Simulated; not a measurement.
Reaction: C2H2O (SMILES C=C=O) + H+ → C2H3O+ (SMILES C=C=[OH+])
Each species at its own B3LYP-D3(BJ)/def2-TZVP minimum, one conformer.

The proton is put on ketene's oxygen. Its favoured site is the CH2 carbon, which gives the more stable acetyl cation, so the values here are below ketene's usual proton affinity.

Property: proton affinity at oxygen (electronic), positive where energy is released, in kcal/mol. UHF or UKS for unpaired electrons; spin-orbit terms are left out. CBS(X,Y): correlation extrapolated as X^-3, Hartree-Fock from the larger set (Q,5: extrapolated as (X+1)exp(-9√X)). A bracket is a step between two methods taken in the basis named. The functionals are non-relativistic, so their misses hold any scalar relativity. Double hybrids freeze cores in their MP2 part. 'core' is core correlation in cc-pwCVTZ, 'X2C' scalar relativity in cc-pVTZ-DK, both at CCSD(T).

CCSD(T)/CBS(cc-pVQZ,cc-pV5Z) + [CCSDT(Q) - CCSD(T)]/cc-pVDZ + core + X2C gives 160.3 kcal/mol.

What does PBE/def2-TZVPD give here, and how do the other levels compare?

PBE gives 160.2 kcal/mol, 0.1 kcal/mol below it. Differences of the others: r2SCAN/def2-TZVPD 0.3; B2PLYP/def2-TZVPD -1.6; CCSD(T)/CBS(cc-pVQZ,cc-pV5Z) + core + X2C 0.1 kcal/mol. At this rounding PBE and CCSD(T) are equally near, and r2SCAN and B2PLYP are further off.
